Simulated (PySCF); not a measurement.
# PNH4 (SMILES N=[PH3]) at CCSD(T)/STO-3G

Aim: the vertical singlet–triplet gap of PNH4 at CCSD(T)/STO-3G, from 2 runs. Input form: a Python script.

Program for the calculation: PySCF 2.14.0.

11 further runs of the same task are left out: 11 set aside as unsound or not needed.

### Step 1. The molecule

The species is PNH4 (6 atoms), meant as a singlet with charge 0. SMILES: `N=[PH3]`. The shape is that of a GFN2-xTB optimisation.

Bond lengths: N1–P2 1.541 Å, N1–H3 1.008 Å, P2–H4 1.400 Å, P2–H5 1.400 Å, P2–H6 1.376 Å. Angles: N1–P2–H4 122.7°, N1–P2–H5 122.7°, N1–P2–H6 107.3°, P2–N1–H3 115.5°, H4–P2–H5 97.9°, H4–P2–H6 101.3°, H5–P2–H6 101.2°.

### Step 2. The energy at CCSD(T)/STO-3G

The input, start.xyz:

```xyz
6
H4NP
N      0.614450    -0.712610     0.868100
P     -0.156770     0.225050    -0.081540
H      1.035260    -1.519270     0.433750
H     -1.299680    -0.179570    -0.781270
H      0.465280     0.930830    -1.118320
H     -0.658550     1.255570     0.679280
```

The input, calc.py:

```python
from pyscf import gto, cc

system = gto.M(
    atom='start.xyz',
    max_memory=1860,
    verbose=4,
    charge=0,
    basis='sto-3g',
)

hf = system.RHF()
hf.conv_tol = 1e-10
hf.kernel()
if not hf.converged:
    hf = hf.newton().run(hf.mo_coeff, hf.mo_occ)

mycc = cc.CCSD(hf, frozen=6)
mycc.kernel()
e_t = mycc.ccsd_t()
e_tot = mycc.e_tot + e_t
print('Final energy', e_tot)
```

Command:

```sh
$ OMP_NUM_THREADS=1 python calc.py
```

Standard output:

```text
PySCF version 2.14.0

[INPUT] num. atoms = 6
[INPUT] num. electrons = 26
[INPUT] charge = 0
[INPUT] spin (= nelec alpha-beta = 2S) = 0
[INPUT] symmetry False subgroup None
[INPUT] Mole.unit = angstrom
[INPUT] Symbol           X                Y                Z      unit          X                Y                Z       unit  Magmom
[INPUT]  1 N      0.614450000000  -0.712610000000   0.868100000000 AA    1.161142217239  -1.346637733626   1.640471248735 Bohr   0.0
[INPUT]  2 P     -0.156770000000   0.225050000000  -0.081540000000 AA   -0.296252364548   0.425282864333  -0.154088268197 Bohr   0.0
[INPUT]  3 H      1.035260000000  -1.519270000000   0.433750000000 AA    1.956357867717  -2.871004209268   0.819668706530 Bohr   0.0
[INPUT]  4 H     -1.299680000000  -0.179570000000  -0.781270000000 AA   -2.456039249575  -0.339338120188  -1.476386329339 Bohr   0.0
[INPUT]  5 H      0.465280000000   0.930830000000  -1.118320000000 AA    0.879251771238   1.759013768529  -2.113318519624 Bohr   0.0
[INPUT]  6 H     -0.658550000000   1.255570000000   0.679280000000 AA   -1.244479139332   2.372683430220   1.283653161895 Bohr   0.0

nuclear repulsion = 66.1910095630295
number of shells = 12
number of NR pGTOs = 54
number of NR cGTOs = 18
basis = sto-3g
ecp = {}

******** <class 'pyscf.scf.hf.RHF'> ********
method = RHF
initial guess = minao
damping factor = 0
level_shift factor = 0
DIIS = <class 'pyscf.scf.diis.CDIIS'>
diis_start_cycle = 1
diis_space = 8
diis_damp = 0
SCF conv_tol = 1e-10
SCF conv_tol_grad = None
SCF max_cycles = 50
direct_scf = True
direct_scf_tol = 1e-13
Set gradient conv threshold to 1e-05
Initial guess from minao.
init E= -392.99570587239
  HOMO = -0.219346838904266  LUMO = 0.331217740932751  gap/eV = 14.98163
cycle= 1 E= -392.706226640936  delta_E= 0.289  |g|= 0.504  |ddm|= 2.88
  HOMO = -0.0713396791346526  LUMO = 0.424007356493439  gap/eV = 13.47908
cycle= 2 E= -392.781650194572  delta_E= -0.0754  |g|= 0.235  |ddm|= 1.27
  HOMO = -0.204720314078982  LUMO = 0.442886344832064  gap/eV = 17.62227
cycle= 3 E= -392.801509020449  delta_E= -0.0199  |g|= 0.0272  |ddm|= 0.438
  HOMO = -0.211239267992944  LUMO = 0.444777232172843  gap/eV = 17.85112
cycle= 4 E= -392.802072527228  delta_E= -0.000564  |g|= 0.00637  |ddm|= 0.0896
  HOMO = -0.210536912412251  LUMO = 0.445416739329928  gap/eV = 17.84941
cycle= 5 E= -392.802118280797  delta_E= -4.58e-05  |g|= 0.00127  |ddm|= 0.0338
  HOMO = -0.211129435746943  LUMO = 0.445516874551995  gap/eV = 17.86826
cycle= 6 E= -392.802120097585  delta_E= -1.82e-06  |g|= 0.000305  |ddm|= 0.00655
  HOMO = -0.211201922487663  LUMO = 0.445526369297924  gap/eV = 17.87049
cycle= 7 E= -392.802120204762  delta_E= -1.07e-07  |g|= 3.99e-05  |ddm|= 0.00182
  HOMO = -0.211204484478989  LUMO = 0.445529263867799  gap/eV = 17.87064
cycle= 8 E= -392.802120205814  delta_E= -1.05e-09  |g|= 4.53e-06  |ddm|= 0.000138
  HOMO = -0.211205314742728  LUMO = 0.445529344036421  gap/eV = 17.87066
cycle= 9 E= -392.80212020583  delta_E= -1.57e-11  |g|= 8.84e-07  |ddm|= 1.59e-05
  HOMO = -0.211205541769379  LUMO = 0.445529448673922  gap/eV = 17.87067
Extra cycle  E= -392.802120205831  delta_E= -5.68e-13  |g|= 2.88e-07  |ddm|= 1.89e-06
converged SCF energy = -392.802120205831

******** <class 'pyscf.cc.ccsd.CCSD'> ********
CC2 = 0
CCSD nocc = 7, nmo = 12
frozen orbitals 6
max_cycle = 50
direct = 0
conv_tol = 1e-07
conv_tol_normt = 1e-05
diis_space = 6
diis_start_cycle = 0
diis_start_energy_diff = 1e+09
Init t2, MP2 energy = -392.893674109038  E_corr(MP2) -0.0915539032073373
Init E_corr(CCSD) = -0.0915539032073872
cycle = 1  E_corr(CCSD) = -0.107932175901407  dE = -0.0163782727  norm(t1,t2) = 0.0626241
cycle = 2  E_corr(CCSD) = -0.116646426580143  dE = -0.00871425068  norm(t1,t2) = 0.0221445
cycle = 3  E_corr(CCSD) = -0.118540500844054  dE = -0.00189407426  norm(t1,t2) = 0.0111245
cycle = 4  E_corr(CCSD) = -0.120596231901101  dE = -0.00205573106  norm(t1,t2) = 0.00487437
cycle = 5  E_corr(CCSD) = -0.120442564142504  dE = 0.000153667759  norm(t1,t2) = 0.00114368
cycle = 6  E_corr(CCSD) = -0.120434966882274  dE = 7.59726023e-06  norm(t1,t2) = 0.000281824
cycle = 7  E_corr(CCSD) = -0.120438609794135  dE = -3.64291186e-06  norm(t1,t2) = 0.000109098
cycle = 8  E_corr(CCSD) = -0.120437867579863  dE = 7.42214272e-07  norm(t1,t2) = 2.73665e-05
cycle = 9  E_corr(CCSD) = -0.120438463045396  dE = -5.95465533e-07  norm(t1,t2) = 8.92802e-06
cycle = 10  E_corr(CCSD) = -0.120438425178876  dE = 3.78665198e-08  norm(t1,t2) = 3.03313e-06
CCSD converged
E(CCSD) = -392.9225586310094  E_corr = -0.1204384251788757
CCSD(T) correction = -0.00362004198652442
Final energy -392.92617867299595
```

Wall time 0.66 s (1 thread of Arm Neoverse V2, shared host); peak memory 0.12 GiB.

### Step 3. The triplet at the same level

The input, calc.py:

```python
from pyscf import gto, scf, cc

mol = gto.Mole()
mol.atom = '''
N      1.161142    -1.346638     1.640471
P     -0.296252     0.425283    -0.154088
H      1.956358    -2.871004     0.819669
H     -2.456039    -0.339338    -1.476386
H      0.879252     1.759014    -2.113319
H     -1.244479     2.372683     1.283653
'''
mol.unit = 'bohr'
mol.max_memory = 1860
mol.spin = 2
mol.charge = 0
mol.verbose = 3
mol.basis = 'sto-3g'
mol.build()

mf = scf.UHF(mol)
mf.conv_tol = 1e-10
mf.kernel()
if not mf.converged:
    mf = mf.newton().run(mf.mo_coeff, mf.mo_occ)

mycc = cc.CCSD(mf, frozen=6)
mycc.kernel()
e_t = mycc.ccsd_t()
e_final = mycc.e_tot + e_t
print('E(%s) = %.9f' % ('CCSD(T)', e_final))
```

Command:

```sh
$ OMP_NUM_THREADS=1 python calc.py
```

Standard output:

```text
WARN: HOMO 0.331217781007567 >= LUMO -0.219346877673524

converged SCF energy = -392.580894278495  <S^2> = 2.0513127  2S+1 = 3.0340156
E(UCCSD) = -392.6786325285041  E_corr = -0.09773825000889468
UCCSD(T) correction = -0.00150962131670913
E(CCSD(T)) = -392.680142150
```

It took 0.7 s on 1 thread of Arm Neoverse V2, shared host; peak memory 0.1 GiB.

### Step 4. Summary of results

At CCSD(T)/STO-3G, 6 core orbitals frozen:

| quantity | value |
| --- | --- |
| singlet: total energy | -392.92618 Eh |
| singlet: dipole moment (Hartree–Fock density) | 3.83 D |
| singlet: HOMO energy (Hartree–Fock orbitals) | -5.75 eV |
| singlet: LUMO energy (Hartree–Fock orbitals) | 12.12 eV |
| singlet: HOMO–LUMO gap (Hartree–Fock orbitals) | 17.87 eV |
| singlet: correlation energy (6 core orbitals frozen) | -124.1 mEh |
| singlet: (T) correction | -3.62 mEh |
| singlet: T1 diagnostic | 0.018 |
| triplet: total energy | -392.68014 Eh |
| triplet: dipole moment (Hartree–Fock density) | 0.75 D |
| triplet: correlation energy (6 core orbitals frozen) | -99.2 mEh |
| triplet: (T) correction | -1.51 mEh |
| triplet: ⟨S²⟩ of the reference determinant | 2.051 |
| triplet: T1 diagnostic | 0.014 |
| vertical energy of the triplet above the singlet | 6.695 eV |

At this shape the triplet lies 6.69 eV (646 kJ/mol) above the singlet. In a minimal basis such a difference can be off by several eV, whatever the method. The triples (singlet) make up 2.9 % of the correlation energy. The triples (triplet) make up 1.5 % of the correlation energy.
